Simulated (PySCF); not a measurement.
**singlet CH5Si+ at 4 levels**

We compute a comparison of 4 runs (RPA/STO-3G, RPA@PBE/STO-3G, CCSD(T)/STO-3G, FCI/STO-3G) of singlet CH5Si+. 

Program for the calculation: PySCF 2.14.0.

**1. The system as given**

CH5Si+ has 7 atoms, charge +1, and is taken as a singlet. SMILES of the parent species: `[CH2][SiH3]`. The shape is that of a PBE0-D4/def2-TZVP optimisation. That shape belongs to the parent species and isn't relaxed for this state.

Bond lengths: C1–Si2 1.840 Å, C1–H3 1.085 Å, C1–H4 1.085 Å, Si2–H5 1.492 Å, Si2–H6 1.487 Å, Si2–H7 1.487 Å. Angles: C1–Si2–H5 111.3°, C1–Si2–H6 110.4°, C1–Si2–H7 110.3°, Si2–C1–H3 122.6°, Si2–C1–H4 122.6°, H5–Si2–H6 107.7°, H5–Si2–H7 107.7°, H6–Si2–H7 109.4°, H3–C1–H4 114.8°.

**2. The energy at RPA/STO-3G (run 1)**

The input, input.py:

```python
from pyscf import gto
from pyscf.gw.rpa import RPA

molecule = gto.M(
    atom='''
C     -0.326167    -2.084368     0.089573
Si     0.250011     1.341328    -0.054802
H     -2.152398    -2.876541     0.582981
H      1.111726    -3.467269    -0.385126
H     -0.361316     2.374630    -2.606121
H     -1.360036     2.683600     1.817539
H      2.953831     1.900309     0.469597
''',
    unit='bohr',
    max_memory=1860,
    basis='sto-3g',
    charge=1,
    verbose=4,
)

hf = molecule.RHF()
hf.conv_tol = 1e-10
hf.kernel()
if not hf.converged:
    hf = hf.newton().run(hf.mo_coeff, hf.mo_occ)

rpa = RPA(hf, frozen=6)
rpa.kernel()
e_exx = hf.e_tot
e_final = e_exx + rpa.e_corr
print('E(%s) = %.9f' % ('RPA', e_final))
```

Run with:

```sh
OMP_NUM_THREADS=1 python input.py
```

Standard output:

```text
PySCF version 2.14.0

[INPUT] num. atoms = 7
[INPUT] num. electrons = 24
[INPUT] charge = 1
[INPUT] spin (= nelec alpha-beta = 2S) = 0
[INPUT] symmetry False subgroup None
[INPUT] Mole.unit = bohr
[INPUT] Symbol           X                Y                Z      unit          X                Y                Z       unit  Magmom
[INPUT]  1 C     -0.172600143354  -1.103000044771   0.047399990314 AA   -0.326167000000  -2.084368000000   0.089573000000 Bohr   0.0
[INPUT]  2 Si     0.132300123679   0.709800209969  -0.028999969513 AA    0.250011000000   1.341328000000  -0.054802000000 Bohr   0.0
[INPUT]  3 H     -1.138999970430  -1.522199943477   0.308500259599 AA   -2.152398000000  -2.876541000000   0.582981000000 Bohr   0.0
[INPUT]  4 H      0.588300063987  -1.834799738929  -0.203799902533 AA    1.111726000000  -3.467269000000  -0.385126000000 Bohr   0.0
[INPUT]  5 H     -0.191200193141   1.256600080367  -1.379099842100 AA   -0.361316000000   2.374630000000  -2.606121000000 Bohr   0.0
[INPUT]  6 H     -0.719700057231   1.420099963225   0.961800218758 AA   -1.360036000000   2.683600000000   1.817539000000 Bohr   0.0
[INPUT]  7 H      1.563100050109   1.005600216506   0.248500030716 AA    2.953831000000   1.900309000000   0.469597000000 Bohr   0.0

nuclear repulsion = 56.021927823161
number of shells = 13
number of NR pGTOs = 57
number of NR cGTOs = 19
basis = sto-3g
ecp = {}

******** <class 'pyscf.scf.hf.RHF'> ********
method = RHF
initial guess = minao
damping factor = 0
level_shift factor = 0
DIIS = <class 'pyscf.scf.diis.CDIIS'>
diis_start_cycle = 1
diis_space = 8
diis_damp = 0
SCF conv_tol = 1e-10
SCF conv_tol_grad = None
SCF max_cycles = 50
direct_scf = True
direct_scf_tol = 1e-13
Set gradient conv threshold to 1e-05
Initial guess from minao.
init E= -325.385865402032
  HOMO = -0.339582580558193  LUMO = -0.0520477316905219  gap/eV = 7.82422
cycle= 1 E= -325.540087915433  delta_E= -0.154  |g|= 0.375  |ddm|= 2.67
  HOMO = -0.630854660286468  LUMO = -0.30126909659436  gap/eV = 8.96848
cycle= 2 E= -325.595436416025  delta_E= -0.0553  |g|= 0.09  |ddm|= 0.708
  HOMO = -0.639669380549278  LUMO = -0.186981306015566  gap/eV = 12.31827
cycle= 3 E= -325.599498451503  delta_E= -0.00406  |g|= 0.0238  |ddm|= 0.153
  HOMO = -0.639798594238921  LUMO = -0.187214004421982  gap/eV = 12.31545
cycle= 4 E= -325.600004650646  delta_E= -0.000506  |g|= 0.00507  |ddm|= 0.0647
  HOMO = -0.640055738444913  LUMO = -0.187260917549149  gap/eV = 12.32117
cycle= 5 E= -325.600038700238  delta_E= -3.4e-05  |g|= 0.00128  |ddm|= 0.0171
  HOMO = -0.63990296619588  LUMO = -0.187094723394888  gap/eV = 12.32154
cycle= 6 E= -325.600040940805  delta_E= -2.24e-06  |g|= 0.000111  |ddm|= 0.00537
  HOMO = -0.639915473751771  LUMO = -0.187083192145864  gap/eV = 12.32219
cycle= 7 E= -325.600040954323  delta_E= -1.35e-08  |g|= 3e-05  |ddm|= 0.000379
  HOMO = -0.639914181311049  LUMO = -0.187086728676614  gap/eV = 12.32206
cycle= 8 E= -325.600040955812  delta_E= -1.49e-09  |g|= 1.54e-05  |ddm|= 9.39e-05
  HOMO = -0.639913760581503  LUMO = -0.187086173686025  gap/eV = 12.32207
cycle= 9 E= -325.600040956386  delta_E= -5.74e-10  |g|= 2.1e-06  |ddm|= 8.78e-05
  HOMO = -0.63991359295221  LUMO = -0.187086254152873  gap/eV = 12.32206
cycle= 10 E= -325.600040956393  delta_E= -6.88e-12  |g|= 2.45e-07  |ddm|= 1.02e-05
  HOMO = -0.639913629150756  LUMO = -0.187086287729888  gap/eV = 12.32206
Extra cycle  E= -325.600040956394  delta_E= -1.02e-12  |g|= 8.03e-08  |ddm|= 4.45e-07
converged SCF energy = -325.600040956394

******** <class 'pyscf.gw.rpa.RPA'> ********
method = RPA
nocc = 6  nmo = 13
frozen orbitals = 6
mem_avail = 1733.48  mem_blk = 0.00  auxlen = 180

******** <class 'pyscf.df.df.DF'> ********
auxbasis = auxmol.basis = {'C': 'def2-svp-ri', 'Si': 'def2-svp-ri', 'H': 'def2-svp-ri'}
Lowest orbital energy difference:  4.5283e-01
E(RPA) = -325.57248961053  E_corr = -0.12262359664109  E_hf = -325.449866013889
E(RPA) = -325.722664553
```

Run time: 0.91 s. Hardware: 1 thread of Intel Xeon 6975P-C (Granite Rapids), shared host; peak memory 0.12 GiB.

**3. A single-point energy at RPA@PBE/STO-3G (run 2)**

The input, geometry.xyz:

```xyz
7

C     -0.172600    -1.103000     0.047400
Si     0.132300     0.709800    -0.029000
H     -1.139000    -1.522200     0.308500
H      0.588300    -1.834800    -0.203800
H     -0.191200     1.256600    -1.379100
H     -0.719700     1.420100     0.961800
H      1.563100     1.005600     0.248500
```

The input, input.py:

```python
from pyscf import gto, dft
from pyscf.gw.rpa import RPA

mol = gto.M(
    atom='geometry.xyz',
    verbose=3,
    max_memory=1860,
    spin=0,
    charge=1,
    basis='sto-3g',
)

mf = dft.RKS(mol)
mf.xc = 'pbe'
mf.grids.level = 5
mf.conv_tol = 1e-10
mf.kernel()
if not mf.converged:
    mf = mf.newton().run(mf.mo_coeff, mf.mo_occ)

rpa = RPA(mf, frozen=6)
rpa.kernel()
e_exx = mf.to_hf().energy_tot(mf.make_rdm1())
e_tot = e_exx + rpa.e_corr
print(f'total energy: {e_tot:.8f} hartree')
```

Run with:

```sh
OMP_NUM_THREADS=1 python input.py
```

Standard output:

```text
converged SCF energy = -326.192071706198
E(RPA) = -325.643906019409  E_corr = -0.224726912208598  E_hf = -325.419179107201
total energy: -325.79190373 hartree
```

Run time: 4.2 s. Hardware: 1 thread of Intel Xeon 6975P-C (Granite Rapids), shared host; peak memory 0.2 GiB.

Run 3 isn't shown in full; the table further down has it.

**4. The energy at FCI/STO-3G (run 4)**

The input, run.py:

```python
from pyscf import gto, scf, mcscf
from pyscf import fci

molecule = gto.M(
    atom='''
C       -0.172600      -1.103000       0.047400
Si       0.132300       0.709800      -0.029000
H       -1.139000      -1.522200       0.308500
H        0.588300      -1.834800      -0.203800
H       -0.191200       1.256600      -1.379100
H       -0.719700       1.420100       0.961800
H        1.563100       1.005600       0.248500
''',
    max_memory=1860,
    spin=0,
    charge=1,
    verbose=3,
    basis='sto-3g',
)

calc0 = scf.RHF(molecule)
calc0.conv_tol = 1e-10
calc0.kernel()
if not calc0.converged:
    calc0 = calc0.newton().run(calc0.mo_coeff, calc0.mo_occ)

cas = mcscf.CASCI(calc0, calc0.mo_coeff.shape[-1] - 6, (molecule.nelec[0] - 6, molecule.nelec[1] - 6))  # full CI above the frozen core
cas.fcisolver = fci.direct_spin0.FCI(molecule)  # even spin states alone
cas.kernel()
print('<S^2> = %.4f' % cas.fcisolver.spin_square(cas.ci, cas.ncas, cas.nelecas)[0])
energy = cas.e_tot
print(f'total energy: {energy:.8f} hartree')
```

Run with:

```sh
OMP_NUM_THREADS=1 python run.py
```

Standard output:

```text
converged SCF energy = -325.600040931133
CASCI E = -325.724189260801  E(CI) = -30.3484695066220  S^2 = 0.0000000
<S^2> = 0.0000
total energy: -325.72418926 hartree
```

Wall time 27 s (1 thread of Intel Xeon 6975P-C (Granite Rapids), shared host); peak memory 0.75 GiB.

**5. The series**

| run | level | integration grid | energy (Eh) | HOMO energy (eV) | LUMO energy (eV) | HOMO–LUMO gap (eV) | wall time |
| --- | --- | --- | --- | --- | --- | --- | --- |
| 1 | RPA/STO-3G | – | -325.722665 | -17.41 | -5.09 | 12.32 | 0.91 s |
| 2 | RPA@PBE/STO-3G | 5 | -325.791904 | -13.42 | -11.50 | 1.92 | 4.2 s |
| 3 | CCSD(T)/STO-3G | – | -325.723344 | -17.41 | -5.09 | 12.32 | 0.91 s |
| 4 | FCI/STO-3G | – | -325.724189 | -17.41 | -5.09 | 12.32 | 27 s |

**6. What came out**

| quantity | value |
| --- | --- |
| run 4: total energy | -325.72419 Eh |
| run 4: HOMO energy (Hartree–Fock orbitals) | -17.41 eV |
| run 4: LUMO energy (Hartree–Fock orbitals) | -5.09 eV |
| run 4: HOMO–LUMO gap (Hartree–Fock orbitals) | 12.32 eV |
| run 4: correlation energy (6 core orbitals frozen) | -124.1 mEh |

What this shows: Against full CI in this basis: CCSD(T) +0.8 mEh. All runs together took 33 s, the longest 27 s.
